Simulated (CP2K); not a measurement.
# C4H6 (SMILES C1C2CC12) at 4 levels

Wanted: a comparison of 4 runs (HF/STO-3G, HF/3-21G, AM1, PM6) of C4H6. 

The calculation is run with CP2K 2026.2.

3 further runs of the same task are left out: 3 that didn't finish.

**1. The system as given**

C4H6: 10 atoms, total charge 0, spin state singlet. As SMILES, `C1C2CC12`. The C1–H5 distance was set to 1.955 Å, away from the relaxed value. At this shape a bond of the SMILES string is far longer than usual.

Bond lengths: C1–C2 1.489 Å, C2–C3 1.489 Å, C1–C4 1.489 Å, C2–C4 1.478 Å, C3–C4 1.489 Å, C1–H6 1.091 Å, C2–H7 1.078 Å, C3–H8 1.091 Å, C3–H9 1.086 Å, C4–H10 1.078 Å. Some angles: C1–C2–C3 98.3°, C1–C2–C4 60.3°, C3–C2–C4 60.3°, C2–C1–C4 59.5°, C2–C3–C4 59.5°, C1–C4–C2 60.3°, C1–C4–C3 98.3°, C2–C4–C3 60.3°, C1–C2–H7 130.1°, C3–C2–H7 130.1°.

**2. A single-point energy at HF/STO-3G (run 1)**

run.inp

```
&global
    project_name run
    run_type ENERGY
    print_level MEDIUM
&end
&force_eval
    method Quickstep
    &dft
        basis_set_file_name ./sto_3g.basis
        potential_file_name POTENTIAL
        charge 0
        multiplicity 1
        &qs
            method GAPW
            eps_default 1.0E-10
        &end
        &mgrid
            cutoff 280
            rel_cutoff 50
            ngrids 4
        &end
        &poisson
            periodic NONE
            poisson_solver MULTIPOLE
        &end
        &scf
            scf_guess ATOMIC
            eps_scf 1.0E-07
            max_scf 150
            added_mos 5
            &diagonalization
                algorithm STANDARD
            &end
            &mixing
                method DIRECT_P_MIXING
                alpha 0.4
            &end
        &end
        &xc
            &xc_functional NONE
            &end
            &hf
                fraction 1
                &screening
                    eps_schwarz 1.0E-10
                    screen_on_initial_p F
                &end
                &interaction_potential
                    potential_type COULOMB
                &end
                &memory
                    max_memory 1050
                &end
            &end
        &end
        &print
            &moments
                periodic F
                reference COM
                max_moment 1
            &end
            &mo ON
                energies T
                occupation_numbers T
                ndigits 6
                &each
                    qs_scf 0
                &end
                add_last NUMERIC
            &end
            &lowdin ON
            &end
            &hirshfeld OFF
            &end
        &end
    &end
    &subsys
        &cell
            abc [angstrom] 9.7 10.1 11.2
            periodic NONE
        &end
        &coord
            UNIT bohr
            C     -0.8234217     1.1752415     0.5763173
            C     -0.7850981    -1.6211942     0.8909000
            C      0.5649223    -1.7360139     3.3576162
            C      1.5626410    -0.1541620     1.2545589
            H     -1.0981954     2.4692106    -2.8729506
            H     -1.7658281     2.3304688     2.0000181
            H     -1.2021795    -3.0984876    -0.4472339
            H     -0.2685036    -0.8092733     4.9996182
            H      1.5809335    -3.4678345     3.7826345
            H      3.3338246    -0.2638606     0.2556119
        &end
        &topology
            &center_coordinates
            &end
        &end
        &kind C
            basis_set STO-3G
            potential ALL
            lebedev_grid 194
            radial_grid 100
        &end
        &kind H
            basis_set STO-3G
            potential ALL
            lebedev_grid 194
            radial_grid 100
        &end
    &end
&end
```

Launch:

```
$ OMP_NUM_THREADS=1 cp2k.psmp -i run.inp > run.out 2>&1
```

Standard output:

```text
CP2K| version string:                                       CP2K version 2026.2
[...]
 GLOBAL| Method name                                                        CP2K
[...]
 GLOBAL| Run type                                                         ENERGY
[...]
 DFT| Spin restricted Kohn-Sham (RKS) calculation                            RKS
 DFT| Multiplicity                                                             1
[...]
 DFT| Charge                                                                   0
[...]
 QS| Method:                                                                GAPW
[...]
 QS| Density cutoff [a.u.]:                                                140.0
[...]
 QS| Relative density cutoff [a.u.]:                                        25.0
[...]
                             - Atoms:                                         10
[...]
                             - Spherical basis functions:                     26
[...]
 Number of electrons:                                                         30
[...]
     1 P_Mix/Diag. 0.40E+00    0.5     1.15043050      -152.7191958465 -1.53E+02
[...]
    17 DIIS/Diag.  0.48E-07    0.3     0.00000004      -152.7805509251 -1.42E-13
  *** SCF run converged in    17 steps ***
[...]
  Overlap energy of the core charge distribution:               0.00000589167534
  Self energy of the core charge distribution:               -124.91383022942121
  Core Hamiltonian energy:                                    -24.43189338391106
  Hartree energy:                                              52.68231370669453
  Exchange-correlation energy:                                  0.00000000000000
  Hartree-Fock Exchange energy:                               -22.76739883181725
[...]
                     Mulliken Population Analysis
 #  Atom  Element  Kind  Atomic population                           Net charge
       1     C        1          6.020311                             -0.020311
       2     C        1          6.114063                             -0.114063
       3     C        1          6.103169                             -0.103169
       4     C        1          6.114019                             -0.114019
       5     H        2          1.016923                             -0.016923
       6     H        2          0.932765                              0.067235
       7     H        2          0.918660                              0.081340
       8     H        2          0.937294                              0.062706
       9     H        2          0.924280                              0.075720
      10     H        2          0.918515                              0.081485
 # Total charge                             30.000000                  0.000000
[...]
  Dipole moment [Debye]
    X=  0.3453046E+00 Y= -0.5298779E+00 Z= -0.8420972E-01  Total=      0.6380417
 ENERGY| Total FORCE_EVAL ( QS ) energy [hartree]           -152.780550925135316
[...]
```

It took 6 s on 1 thread of Arm Neoverse V1, shared host; peak memory 0.57 GiB.

**3. The energy at HF/3-21G (run 2)**

qs.inp

```
&GLOBAL
   PROJECT_NAME qs
   RUN_TYPE ENERGY
   PRINT_LEVEL MEDIUM
&END GLOBAL

&FORCE_EVAL
   METHOD QUICKSTEP
   &DFT
      BASIS_SET_FILE_NAME ./3_21g.basis
      POTENTIAL_FILE_NAME POTENTIAL
      &QS
         METHOD GAPW
         EPS_DEFAULT 1.0E-10
      &END QS
      &MGRID
         CUTOFF 280
         REL_CUTOFF 50
         NGRIDS 4
      &END MGRID
      &POISSON
         PERIODIC NONE
         POISSON_SOLVER MULTIPOLE
      &END POISSON
      &SCF
         SCF_GUESS ATOMIC
         EPS_SCF 1.0E-07
         MAX_SCF 150
         ADDED_MOS 10
         &DIAGONALIZATION
            ALGORITHM STANDARD
         &END DIAGONALIZATION
         &MIXING
            METHOD DIRECT_P_MIXING
            ALPHA 0.4
         &END MIXING
      &END SCF
      &XC
         &XC_FUNCTIONAL NONE
         &END XC_FUNCTIONAL
         &HF
            FRACTION 1
            &SCREENING
               EPS_SCHWARZ 1.0E-10
            &END SCREENING
            &MEMORY
               MAX_MEMORY 1050
            &END MEMORY
         &END HF
      &END XC
      &PRINT
         &MOMENTS
            PERIODIC F
            REFERENCE COM
            MAX_MOMENT 1
         &END MOMENTS
         &MO ON
            ENERGIES T
            OCCUPATION_NUMBERS T
            NDIGITS 6
            &EACH
               QS_SCF 0
            &END EACH
            ADD_LAST NUMERIC
         &END MO
         &LOWDIN ON
         &END LOWDIN
         &HIRSHFELD OFF
         &END HIRSHFELD
      &END PRINT
   &END DFT
   &SUBSYS
      &CELL
         ABC 9.7 10.1 11.2
         PERIODIC NONE
      &END CELL
      &COORD
         UNIT bohr
         C     -0.8234217     1.1752415     0.5763173
         C     -0.7850981    -1.6211942     0.8909000
         C      0.5649223    -1.7360139     3.3576162
         C      1.5626410    -0.1541620     1.2545589
         H     -1.0981954     2.4692106    -2.8729506
         H     -1.7658281     2.3304688     2.0000181
         H     -1.2021795    -3.0984876    -0.4472339
         H     -0.2685036    -0.8092733     4.9996182
         H      1.5809335    -3.4678345     3.7826345
         H      3.3338246    -0.2638606     0.2556119
      &END COORD
      &TOPOLOGY
         &CENTER_COORDINATES
         &END CENTER_COORDINATES
      &END TOPOLOGY
      &KIND C
         BASIS_SET 3-21G
         POTENTIAL ALL
         LEBEDEV_GRID 194
         RADIAL_GRID 100
      &END KIND
      &KIND H
         BASIS_SET 3-21G
         POTENTIAL ALL
         LEBEDEV_GRID 194
         RADIAL_GRID 100
      &END KIND
   &END SUBSYS
&END FORCE_EVAL
```

Launch:

```
$ OMP_NUM_THREADS=1 cp2k.psmp qs.inp > qs.out
```

Standard output, cut to the lines that bear on the results:

```text
CP2K| version string:                                       CP2K version 2026.2
[...]
 GLOBAL| Method name                                                        CP2K
[...]
 GLOBAL| Run type                                                         ENERGY
[...]
 DFT| Spin restricted Kohn-Sham (RKS) calculation                            RKS
 DFT| Multiplicity                                                             1
[...]
 DFT| Charge                                                                   0
[...]
 QS| Method:                                                                GAPW
[...]
 QS| Density cutoff [a.u.]:                                                140.0
[...]
 QS| Relative density cutoff [a.u.]:                                        25.0
[...]
                             - Atoms:                                         10
[...]
                             - Spherical basis functions:                     48
[...]
 Number of electrons:                                                         30
[...]
     1 P_Mix/Diag. 0.40E+00    0.5     0.47488323      -155.8630140989 -1.56E+02
[...]
    16 DIIS/Diag.  0.11E-06    0.3     0.00000009      -153.8332400844 -3.98E-13
  *** SCF run converged in    16 steps ***
[...]
  Overlap energy of the core charge distribution:               0.00000589167534
  Self energy of the core charge distribution:               -124.91383022942121
  Core Hamiltonian energy:                                    -25.98874314043311
  Hartree energy:                                              52.19204115388365
  Exchange-correlation energy:                                  0.00000000000000
  Hartree-Fock Exchange energy:                               -22.57442710582976
[...]
                     Mulliken Population Analysis
 #  Atom  Element  Kind  Atomic population                           Net charge
       1     C        1          6.114923                             -0.114923
       2     C        1          6.348624                             -0.348624
       3     C        1          6.341156                             -0.341156
       4     C        1          6.348507                             -0.348507
[...]
  Dipole moment [Debye]
    X=  0.6145629E+00 Y= -0.1066706E+01 Z=  0.3601701E+00  Total=      1.2826817
 ENERGY| Total FORCE_EVAL ( QS ) energy [hartree]           -153.833240084422954
[...]
```

It took 5.7 s on 1 thread of Arm Neoverse V1, shared host; peak memory 0.57 GiB.

Run 3 isn't shown in full; the table further down has it.

**4. The energy at PM6 (run 4)**

qs.inp

```
&GLOBAL
    PROJECT_NAME qs
    RUN_TYPE ENERGY
    PRINT_LEVEL MEDIUM
&END

&FORCE_EVAL
    METHOD Quickstep
    &DFT
        &QS
            METHOD PM6
            EPS_DEFAULT 1.0E-10
            &SE
                &COULOMB
                    CUTOFF [angstrom] 50
                    RC_RANGE [angstrom] 0
                &END
                &EXCHANGE
                    CUTOFF [angstrom] 50
                    RC_RANGE [angstrom] 0
                &END
            &END
        &END
        &POISSON
            PERIODIC NONE
            POISSON_SOLVER ANALYTIC
        &END
        &SCF
            SCF_GUESS ATOMIC
            EPS_SCF 1.0E-06
            MAX_SCF 80
            ADDED_MOS 8
            &DIAGONALIZATION
                ALGORITHM STANDARD
            &END
            &MIXING
                METHOD DIRECT_P_MIXING
                ALPHA 0.4
            &END
        &END
        &PRINT
            &MOMENTS
                PERIODIC F
                REFERENCE COM
                MAX_MOMENT 1
            &END
            &MO ON
                ENERGIES T
                OCCUPATION_NUMBERS T
                NDIGITS 6
                &EACH
                    QS_SCF 0
                &END
                ADD_LAST NUMERIC
            &END
            &HIRSHFELD OFF
            &END
        &END
    &END
    &SUBSYS
        &CELL
            ABC 12.7 13.1 14.2
            PERIODIC NONE
        &END
        &COORD
            C     -0.435736     0.621911     0.304974
            C     -0.415456    -0.857899     0.471444
            C      0.298944    -0.918659     1.776774
            C      0.826914    -0.081579     0.663884
            H     -0.581140     1.306650    -1.520300
            H     -0.934436     1.233231     1.058364
            H     -0.636166    -1.639649    -0.236666
            H     -0.142086    -0.428249     2.645684
            H      0.836594    -1.835099     2.001684
            H      1.764184    -0.139629     0.135264
        &END
        &TOPOLOGY
            &CENTER_COORDINATES
            &END
        &END
    &END
&END
```

Launch:

```
$ OMP_NUM_THREADS=1 cp2k.psmp qs.inp > qs.out
```

Standard output:

```text
CP2K| version string:                                       CP2K version 2026.2
[...]
 GLOBAL| Method name                                                        CP2K
[...]
 GLOBAL| Run type                                                         ENERGY
[...]
                             - Atoms:                                         10
[...]
                             - Spherical basis functions:                     22
[...]
 Number of electrons:                                                         22
[...]
     1 P_Mix/Diag. 0.40E+00    0.0     0.71554973       -14.2815006703 -1.43E+01
[...]
    17 DIIS/Diag.  0.15E-06    0.0     0.00000022       -20.7408198727 -3.23E-12
  *** SCF run converged in    17 steps ***
  Core-core repulsion energy [eV]:                           1444.01928429690633
  Core Hamiltonian energy [eV]:                              -901.04106947819275
  Two-electron integral energy [eV]:                        -2214.72925174742159
  Electronic energy [eV]:                                   -2008.40569535190366
  Total energy [eV]:                                         -564.38641105499721
  Atomic reference energy [eV]:                               571.48617102578760
  Heat of formation [kcal/mol]:                               163.72436737326331
[...]
 SE_DIPOLE| Moment [Debye]         -0.12353583      -0.10695749       1.23035380
 SE_DIPOLE| Derivative [a.u.]       0.00000000       0.00000000       0.00000000
 ENERGY| Total FORCE_EVAL ( QS ) energy [hartree]            -20.740819872673043
[...]
```

Run time: 0.28 s. Hardware: 1 thread of Arm Neoverse V1, shared host.

**5. All runs side by side**

| run | level | added orbitals | scheme | energy (Eh) | dipole moment (D) | HOMO energy (eV) | LUMO energy (eV) | wall time |
| --- | --- | --- | --- | --- | --- | --- | --- | --- |
| 1 | HF/STO-3G | 5 | GAPW | -152.780551 | 0.64 | -7.94 | 5.50 | 6 s |
| 2 | HF/3-21G | 10 | GAPW | -153.833240 | 1.28 | -9.71 | 2.58 | 5.7 s |
| 3 | AM1 | 2 | – | -21.571203 | 0.62 | -9.53 | -0.06 | 0.26 s |
| 4 | PM6 | 8 | – | -20.740820 | 1.24 | -9.31 | 0.42 | 0.28 s |

**6. Summary of results**

| quantity | value |
| --- | --- |
| run 4: total energy | -20.74082 Eh |
| run 4: dipole moment | 1.24 D |
| run 4: HOMO energy | -9.31 eV |
| run 4: LUMO energy | 0.42 eV |
| run 4: HOMO–LUMO gap | 9.74 eV |
| run 4: heat of formation | 163.7 kcal/mol |

**Reading.** The dipole moment (its size) runs from 0.62 D (AM1) to 1.28 D (HF/3-21G). The two ends differ in method and basis and Hamiltonian. The HOMO–LUMO gap runs from 9.47 eV (AM1) to 13.44 eV (HF/STO-3G). In run 1 the basis is minimal, so the values are rough. In runs 1, 2, 3, 4 a closed-shell determinant meets a far-stretched bond, which it describes badly. Force-field and semi-empirical energies have zeros of their own, so their totals don't compare. All runs together took 12 s, the longest 6 s.
